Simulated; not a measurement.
Reactions of C$_{5}$H$_{8}$, SMILES `C1=CCCC1`.

Program: an electronic-structure code. Geometries: PBE0-D4/def2-TZVP. ΔE: electronic, gas phase. CCSD(T)/CBS is the MP2 limit (def2-TZVPP, def2-QZVPP) plus CCSD(T) − MP2 in def2-TZVPP, frozen cores. This one scheme is used for every species, atoms too. Functionals use def2-TZVPP. No spin–orbit coupling; open shells (•) take unrestricted orbitals. Spin–orbit coupling would lower the free atoms: a little for C. One conformer a species, not always the lowest.

| reaction | r2SCAN-D4 (kJ/mol) | HF/CBS(def2) (kJ/mol) |
| --- | --- | --- |
| `C1=CCCC1` → 5 C• + 8 H• | 5544 | 4174 |
| `C1=CCCC1` → `CC1=CC1C` | 174 | 185 |
| `C1=CCCC1` → `C=CCC=C` | 81 | 60 |
| `C1=CCCC1` → `C1C[C@H]2C[C@@H]12` | 117 | 137 |

(1) Give the CCSD(T)/CBS values in the same order. (Estimate.)

Largest T1 diagnostic: 0.011, for `C=CCC=C`.

Results:

(1) The program gave: 5519, 183, 76, 123 kJ/mol.

Wall times of runs on species here (13 atoms): PBE0-D4/def2-TZVPP single point (4 runs), 2.4 to 4.5 s each; PBE0-D4/def2-TZVP vibrational analysis (3 runs), 95 s to 2.7 min each. They ran on 4 threads of AMD EPYC 7R43 or Arm Neoverse V1. The hosts were shared, and the program was a development build.
